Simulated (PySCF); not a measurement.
Does the structure fit the spectrum?

A compound C₅H₈ gives the data below (simulated from a calculation) and was assigned the structure `C=CCC=C`.

$^{13}$C{$^{1}$H} NMR (computed): δ 221.4 (C), 102.2 (C), 75.2 (CH2), 23.1 (CH3, 2C).

$^{1}$H NMR (400 MHz, computed): δ 4.74 (s, 2H), 1.76 (s, 6H).

How the numbers were obtained: σ from GIAO-B97-2/pcSseg-2, structure optimised with PBE0-D3(BJ)/def2-TZVP, in PySCF (non-relativistic Hamiltonian, averaged over atoms made equivalent by symmetry, fast rotation or ring inversion, no solvent, single conformer).

Chemical shifts δ = σref − σ; $^{1}$H (σ = 31.64 ppm) and $^{13}$C (σ = 185.38 ppm) against TMS, all at this level.

Task: Compare with the shifts computed for the proposed structure, pairing carbons in order of shift.

Result: Atom-mapped SMILES (the numbers label the heavy atoms): `[CH2:1]=[CH:2][CH2:3][CH:4]=[CH2:5]`; H(Xn) means a hydrogen on atom n.

```csv
atom,computed for proposal,given list,difference
C2,148.8,221.4,-72.6
C4,148.8,102.2,+46.6
C1,122.4,75.2,+47.2
C5,122.4,23.1,+99.3
C3,47.0,23.1,+23.9
```

The rms difference is 63.4 ppm and the largest +99.3 ppm at C5 (terminal =CH2 carbon). The proposal also would give 3 carbon signals, not 4. The carbon types in order of shift don't match either: CH, CH, CH2, CH2, CH2 for the proposal against C, C, CH2, CH3, CH3 in the data. The proposal doesn't fit.

Task: Which isomer fits?

Result: `C=C=C(C)C`.

Carbon types of the structure: 2 × C, 1 × CH2, 2 × CH3, which accounts for all hydrogens. δC 221.4: central carbon of an allene; the central sp carbon of an allene is among the most deshielded carbons of hydrocarbons. δC 102.2, 75.2: terminal carbon of a cumulated C=C=C unit. δH 4.74: hydrogen on a terminal carbon of a cumulated C=C=C unit; olefinic region. δH 1.76: hydrogen on an allylic methyl carbon; allylic position.

This is the structure that produced the data.

Shifts are as computed. Against solution values, carbons near 30 ppm lie about +3 ppm off and those near 130 ppm about +7 ppm. Of 1309 compounds with measured shifts, 239 miss one by over three times the rms of a fit or turn the order of signals round; such compounds aren't used in these exercises. Multiplicities follow the n + 1 count of equivalent neighbours, as no J values were calculated; m marks all less simple cases, F and P coupling included.

Time and hardware: of two timed runs behind this (B97-2/pcSseg-2 NMR shielding; inputs of 13 atoms), the shorter took 34 s of wall time and the longer 64 s, on 2 threads of Intel Xeon at 2.5 GHz or Intel Xeon at 2.7 GHz. The hosts were shared, so the times are rough.
